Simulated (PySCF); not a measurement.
Lewis adducts of B(CH3)3. Isolated molecules, 0 K electronic values unless said otherwise. One relaxed conformer stands for each flexible species; it need not be the lowest. Strings in code marks are SMILES.

Method: PBE-D3(BJ)/def2-TZVP // B3LYP-D3(BJ)/def2-SVP run with PySCF. All candidates: neutral, multiplicity 1. 

| Item | Result |
|---|---|
| dipole moment | 1.13 D |
| LUMO | -0.50 eV |
| HOMO | -6.19 eV |

Question: Which member has these values?
A) `C#N`
B) [B(CH3)3(NCH)]
C) [B(CH3)3(CH3CN)]
D) `S`

Answer: D, `S`. The others give [B(CH3)3(CH3CN)]: 6.77 D, -1.43 eV, -5.93 eV; `C#N`: 2.94 D, -0.94 eV, -8.99 eV; [B(CH3)3(NCH)]: 4.99 D, -2.06 eV, -6.24 eV
